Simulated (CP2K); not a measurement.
# C2H5Si (SMILES C=C[SiH2]): GFN2-xTB

What is the energy change on altering one bond length of C2H5Si at GFN2-xTB? 

Program for the calculation: CP2K 2026.2.

3 further runs of the same task are left out: 1 that didn't finish, 2 set aside as unsound or not needed. Runs told in other sessions of the task aren't counted.

### Step 1. Starting point

C2H5Si: 8 atoms, total charge 0, spin state doublet. SMILES: `C=C[SiH2]`. The coordinates come from a PBE0-D4/def2-TZVP relaxation.

Bond lengths: C1–C2 1.338 Å, C2–Si3 1.837 Å, C1–H4 1.086 Å, C1–H5 1.086 Å, C2–H6 1.089 Å, Si3–H7 1.487 Å, Si3–H8 1.487 Å. Angles: C1–C2–Si3 124.1°, C1–C2–H6 118.0°, Si3–C2–H6 117.8°, C2–C1–H4 121.8°, C2–C1–H5 122.0°, C2–Si3–H7 112.1°, C2–Si3–H8 113.3°, H4–C1–H5 116.2°, H7–Si3–H8 112.2°.

### Step 2. A single-point energy at GFN2-xTB

mol.inp

```
&FORCE_EVAL
  METHOD Quickstep
  &DFT
    CHARGE 0
    MULTIPLICITY 2
    UKS T
    &QS
      METHOD XTB
      EPS_DEFAULT 1.0E-10
      &XTB
        GFN_TYPE TBLITE
        &TBLITE
          METHOD GFN2
        &END TBLITE
        CHECK_ATOMIC_CHARGES F
      &END XTB
    &END QS
    &POISSON
      PERIODIC NONE
      POISSON_SOLVER ANALYTIC
    &END POISSON
    &SCF
      SCF_GUESS ATOMIC
      EPS_SCF 1.0E-06
      MAX_SCF 150
      ADDED_MOS 2
      &DIAGONALIZATION
        ALGORITHM STANDARD
      &END DIAGONALIZATION
      &MIXING
        METHOD DIRECT_P_MIXING
        ALPHA 0.4
      &END MIXING
      &SMEAR ON
        METHOD FERMI_DIRAC
        ELECTRONIC_TEMPERATURE [K] 300
        FIXED_MAGNETIC_MOMENT 1.0
      &END SMEAR
    &END SCF
    &PRINT
      &MOMENTS
        PERIODIC F
        REFERENCE COM
        MAX_MOMENT 1
      &END MOMENTS
      &MO ON
        ENERGIES T
        OCCUPATION_NUMBERS T
        NDIGITS 6
        &EACH
          QS_SCF 0
        &END EACH
        ADD_LAST NUMERIC
      &END MO
      &HIRSHFELD OFF
      &END HIRSHFELD
    &END PRINT
  &END DFT
  &SUBSYS
    &CELL
      ABC [angstrom] 14.7 15.6 15.4
      PERIODIC NONE
    &END CELL
    &COORD
      C     -0.408600     0.930200    -0.877900
      C     -0.357700     0.348900     0.326600
      Si     0.886400    -0.913500     0.807600
      H      0.266200     0.644900    -1.679900
      H     -1.129000     1.708400    -1.111700
      H     -1.056700     0.689200     1.089200
      H      1.531500    -1.544100    -0.375100
      H      0.360000    -1.921200     1.765400
    &END COORD
    &TOPOLOGY
      &CENTER_COORDINATES
      &END CENTER_COORDINATES
    &END TOPOLOGY
  &END SUBSYS
&END FORCE_EVAL

&GLOBAL
  PROJECT_NAME mol
  RUN_TYPE ENERGY
  PRINT_LEVEL MEDIUM
&END GLOBAL
```

The run is started by

```sh
OMP_NUM_THREADS=1 cp2k.psmp mol.inp > mol.out
```

Standard output:

```text
CP2K| version string:                                       CP2K version 2026.2
[...]
 GLOBAL| Method name                                                        CP2K
[...]
 GLOBAL| Run type                                                         ENERGY
[...]
                             - Atoms:                                          8
[...]
                             - Spherical basis functions:                     22
[...]
 Number of electrons:                                                          9
[...]
 *** WARNING in qs_mo_occupation.F:754 :: Fermi-Dirac smearing includes ***
 *** the last MO => Add more MOs for proper smearing.                   ***
 *** WARNING in qs_mo_occupation.F:754 :: Fermi-Dirac smearing includes ***
 *** the last MO => Add more MOs for proper smearing.                   ***
[...]
  *** SCF run converged in    27 steps ***
[...]
  Fermi energy:                                                -0.27501067879650
[...]
 TB_DIPOLE| Moment [Debye]          0.79410615      -0.25358023       0.69711763
 TB_DIPOLE| Derivative [a.u.]       0.00000000       0.00000000       0.00000000
[...]
 ENERGY| Total FORCE_EVAL ( QS ) energy [hartree]             -8.457734152655382
[...]
```

Wall time 0.8 s (1 thread of Intel Xeon 6975P-C (Granite Rapids), shared host); peak memory 0.19 GiB.

### Step 3. The distorted shape

mol.inp

```
&global
    project_name mol
    run_type ENERGY
    print_level MEDIUM
&end global

&force_eval
    method QUICKSTEP
    &dft
        multiplicity 2
        spin_polarized T
        &qs
            method XTB
            eps_default 1.0E-10
            &xtb
                gfn_type TBLITE
                &tblite
                    method GFN2
                &end tblite
                check_atomic_charges F
            &end xtb
        &end qs
        &poisson
            periodic NONE
            poisson_solver ANALYTIC
        &end poisson
        &scf
            scf_guess ATOMIC
            eps_scf 1.0E-06
            max_scf 150
            added_mos 2
            &diagonalization
                algorithm STANDARD
            &end diagonalization
            &mixing
                method DIRECT_P_MIXING
                alpha 0.4
            &end mixing
            &smear ON
                method FERMI_DIRAC
                electronic_temperature [K] 300
                fixed_magnetic_moment 1.0
            &end smear
        &end scf
        &print
            &moments
                periodic F
                reference COM
                max_moment 1
            &end moments
            &mo ON
                energies T
                occupation_numbers T
                ndigits 6
                &each
                    qs_scf 0
                &end each
                add_last NUMERIC
            &end mo
            &hirshfeld OFF
            &end hirshfeld
        &end print
    &end dft
    &subsys
        &cell
            abc 15 16 15.6
            periodic NONE
        &end cell
        &coord
            C     -0.781848     1.308938    -1.022207
            C     -0.730948     0.727638     0.182293
            Si     0.886400    -0.913500     0.807600
            H     -0.107048     1.023638    -1.824207
            H     -1.502248     2.087138    -1.256007
            H     -1.429948     1.067938     0.944893
            H      1.531500    -1.544100    -0.375100
            H      0.360000    -1.921200     1.765400
        &end coord
        &topology
            &center_coordinates
            &end center_coordinates
        &end topology
    &end subsys
&end force_eval
```

The run is started by

```sh
OMP_NUM_THREADS=1 cp2k.psmp mol.inp > mol.out
```

Standard output:

```text
CP2K| version string:                                       CP2K version 2026.2
[...]
 GLOBAL| Method name                                                        CP2K
[...]
 GLOBAL| Run type                                                         ENERGY
[...]
                             - Atoms:                                          8
[...]
                             - Spherical basis functions:                     22
[...]
 Number of electrons:                                                          9
[...]
  *** SCF run converged in    30 steps ***
[...]
  Fermi energy:                                                -0.27882607645114
[...]
 TB_DIPOLE| Moment [Debye]          1.09111801      -0.59676198       0.78621151
 TB_DIPOLE| Derivative [a.u.]       0.00000000       0.00000000       0.00000000
[...]
 ENERGY| Total FORCE_EVAL ( QS ) energy [hartree]             -8.407532516188612
[...]
```

Wall time 0.8 s (1 thread of Intel Xeon 6975P-C (Granite Rapids), shared host); peak memory 0.19 GiB.

### Step 4. Outcome

Level: GFN2-xTB.

```
                                                          quantity          value
                                         first shape: total energy    -8.45773 Eh
            first shape: dipole moment (from atomic charges alone)         1.09 D
                   first shape: HOMO energy (highest over α and β)       -7.97 eV
                    first shape: LUMO energy (lowest over α and β)       -7.37 eV
                                    first shape: dispersion energy  -10.72 kJ/mol
                                     distorted shape: total energy    -8.40753 Eh
        distorted shape: dipole moment (from atomic charges alone)         1.47 D
               distorted shape: HOMO energy (highest over α and β)       -7.96 eV
                distorted shape: LUMO energy (lowest over α and β)       -7.31 eV
                                distorted shape: dispersion energy   -9.99 kJ/mol
energy change with the C2–Si3 bond stretched from 1.837 to 2.388 Å       1.366 eV
```

In words: With the C2–Si3 bond stretched from 1.837 to 2.388 Å the energy rises by 1.37 eV (32 kcal/mol). The first shape isn't relaxed at this level, so the change isn't measured from a minimum. The dipole (first shape) comes from point charges on the atoms alone, without atomic dipoles, so it is partial. The dipole (distorted shape) comes from point charges on the atoms alone, without atomic dipoles, so it is partial.
